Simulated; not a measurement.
Input (CCSD(T)/6-31G*):

Input:
```yaml
crystal:
  periodic: [false, false, false]
  atoms:
    - {symbol: N, position_ang: [-0.00157683, -0.00024839, 1.30348651]}
    - {symbol: C, position_ang: [0.00170413, 0.00026845, -1.40872082]}
    - {symbol: C, position_ang: [0.00242832, 1.18429545, 0.66375975]}
    - {symbol: C, position_ang: [-0.00403366, -1.18454834, 0.66330053]}
    - {symbol: C, position_ang: [-0.00242719, -1.20598434, -0.71362886]}
    - {symbol: C, position_ang: [0.00415317, 1.20625623, -0.71316122]}
    - {symbol: H, position_ang: [0.00301286, 0.00047461, -2.49058434]}
    - {symbol: H, position_ang: [0.00410240, 2.07112659, 1.28013971]}
    - {symbol: H, position_ang: [-0.00719860, -2.07161432, 1.27933659]}
    - {symbol: H, position_ang: [-0.00438966, -2.15440561, -1.23046542]}
    - {symbol: H, position_ang: [0.00736564, 2.15487440, -1.22963003]}
    - {symbol: H, position_ang: [-0.00280348, -0.00044162, 2.31750162]}
basis:
  gaussian:
    orbitals: 6-31G*
total_charge: 1
magnetization: {spin_polarized: false}
correlation: {method: ccsd_t, electrons: outside_noble_gas}
```

Output:

```
Functional definition: HF
integrals: 0.14 GiB planned
1052 factors; integrals over basis functions are off by at most 1.7e-3 eV
mean field: 0.36 GiB planned
mean field evaluation 1: about -6719.4307 eV, gradient 3.7e1 eV
mean field evaluation 2: about -6719.4412 eV, gradient 3.7e1 eV
mean field evaluation 4: about -6723.0853 eV, gradient 3.5e0 eV
mean field evaluation 8: about -6723.1225 eV, gradient 3.2e-4 eV
mean field evaluation 16: about -6723.1169 eV, gradient 1.8e-1 eV
mean field -6723.12247130 eV, -247.0701937243 hartree, gradient 1.3e-6 eV, S^2 0.000000; 0 other end points of the search recorded, 0 dependent functions left out; unrestricted orbitals would lower it
6 core orbitals not correlated
reference -6723.12247130 eV, -247.0701937243 hartree; 15, 15 occupied and 81, 81 virtual orbitals, 1052 factors
second order -21.17943267 eV of doubles, -0.00000000 eV of singles
coupled cluster: 0.42 GiB planned
cycle   1  -21.34282059 eV  change   -1.6e-1 eV  update   1.2e-1
cycle   2  -21.98926118 eV  change   -6.5e-1 eV  update   3.6e-2
cycle   3  -22.13570500 eV  change   -1.5e-1 eV  update   1.8e-2
cycle   4  -22.13450446 eV  change    1.2e-3 eV  update   5.6e-3
cycle   5  -22.13604719 eV  change   -1.5e-3 eV  update   3.1e-3
cycle   6  -22.13578284 eV  change    2.6e-4 eV  update   9.0e-4
cycle   7  -22.13538657 eV  change    4.0e-4 eV  update   3.8e-4
cycle   8  -22.13537561 eV  change    1.1e-5 eV  update   1.1e-4
cycle   9  -22.13537470 eV  change    9.0e-7 eV  update   3.7e-5
perturbative correction -0.96387081 eV, -0.0354215989 hartree
Total energy: -6746.22171682 eV, -247.9190753397 hartree
```

It need not be the lowest isomer of its formula.
